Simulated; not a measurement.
Consider the hydrogenolysis of a C–F bond: `F[C@@H]1CC[C@H]1F` + H₂ → `FC1CCC1` + H–F.

Computed with an electronic-structure code on PBE0-D4/def2-TZVP structures; ΔE is electronic, products minus reactants. CBS: MP2 limit from def2 TZ/QZ plus the TZ coupled-cluster correction, frozen cores. This one scheme is used for every species. Functionals use def2-TZVPP.

`F[C@@H]1CC[C@H]1F`:

```xyz
12

F     0.507    1.788    1.279
C     0.180    0.518    0.885
C     1.080   -0.168   -0.146
C    -0.202   -0.795   -0.737
C    -0.975    0.354   -0.085
F    -2.212    0.083    0.436
H     0.029   -0.096    1.777
H     1.516    0.571   -0.821
H     1.860   -0.830    0.223
H    -0.276   -0.908   -1.816
H    -0.449   -1.741   -0.252
H    -1.057    1.225   -0.743
```

H₂:

Cartesian coordinates in Å:
```
H 0.133 -0.254 0.239
H -0.133 0.254 -0.239
```

`FC1CCC1`:

Cartesian coordinates in Å:
```
F -0.677 0.686 2.025
C 0.011 0.613 0.836
C 0.640 -0.730 0.477
C 0.234 -0.441 -0.984
C -0.816 0.555 -0.445
H 0.739 1.430 0.827
H 1.691 -0.894 0.716
H 0.039 -1.540 0.896
H 1.029 0.066 -1.533
H -0.126 -1.277 -1.581
H -1.765 0.052 -0.246
H -1.001 1.481 -0.988
```

H–F:

Z-matrix (Å, degrees):
```
F
H 1 0.920
```

```json
{"level": "B97M-V", "ΔE (kJ/mol)": "-77.2", "difference from CCSD(T)/CBS": "13.4"}
{"level": "r2SCANh-D4", "ΔE (kJ/mol)": "-77.2", "difference from CCSD(T)/CBS": "13.4"}
{"level": "ωB97X-V", "ΔE (kJ/mol)": "-75.8", "difference from CCSD(T)/CBS": "14.8"}
{"level": "ωB97M-V", "ΔE (kJ/mol)": "-78.7", "difference from CCSD(T)/CBS": "11.9"}
{"level": "PBE", "ΔE (kJ/mol)": "-77.4", "difference from CCSD(T)/CBS": "13.2"}
{"level": "CAM-B3LYP", "ΔE (kJ/mol)": "-77.8", "difference from CCSD(T)/CBS": "12.8"}
{"level": "LC-ωPBE", "ΔE (kJ/mol)": "-83.1", "difference from CCSD(T)/CBS": "7.5"}
{"level": "HF/def2-QZVPP", "ΔE (kJ/mol)": "-85.5", "difference from CCSD(T)/CBS": "5.1"}
{"level": "MP2/def2-QZVPP", "ΔE (kJ/mol)": "-95.6", "difference from CCSD(T)/CBS": "-5.0"}
{"level": "MP2/CBS(def2)", "ΔE (kJ/mol)": "-96.8", "difference from CCSD(T)/CBS": "-6.2"}
{"level": "CCSD(T)/CBS", "ΔE (kJ/mol)": "-90.6", "difference from CCSD(T)/CBS": "0"}
```

Largest T1 diagnostic among the species: 0.011.

At CCSD(T), def2-SVP lies +15.0 kJ/mol from the extrapolated value and def2-TZVPP +3.3 kJ/mol. Leaving LDA and LC-ωPBE aside and taking each functional with its dispersion term where it has one, the values, not all of them listed here, spread over 16.8 kJ/mol, from PBE-QIDH to BLYP-D4. LDA lies +4.1 kJ/mol from PBE without D4.

CCSD(T)/CBS has its own doubt, a few kJ/mol and more with outer-core shells, so smaller differences from it don't rank the levels.

Wall-clock times of runs on species here (2 to 12 atoms): CCSD(T)/def2-QZVPP single point (2 runs), 0.15 to 0.75 s each on 2 threads; PBE0-D4/def2-TZVPP single point (4 runs), 0.05 to 2 s each on 2 to 4 threads; CCSD(T)/def2-SVP single point (4 runs), 0.1 to 2.9 s each on 2 to 4 threads; wB97M-V/def2-TZVPP single point (4 runs), 0.15 to 7.5 s each on 2 to 4 threads; MP2/def2-QZVPP single point (2 runs), 9.5 to 19 s each on 4 threads; PBE0-D4/def2-TZVP vibrational analysis (4 runs), 0.15 to 68 s each on 2 to 4 threads. The processor was AMD EPYC 9R45 (where recorded). Some hosts were shared with other jobs. The program was a development build.
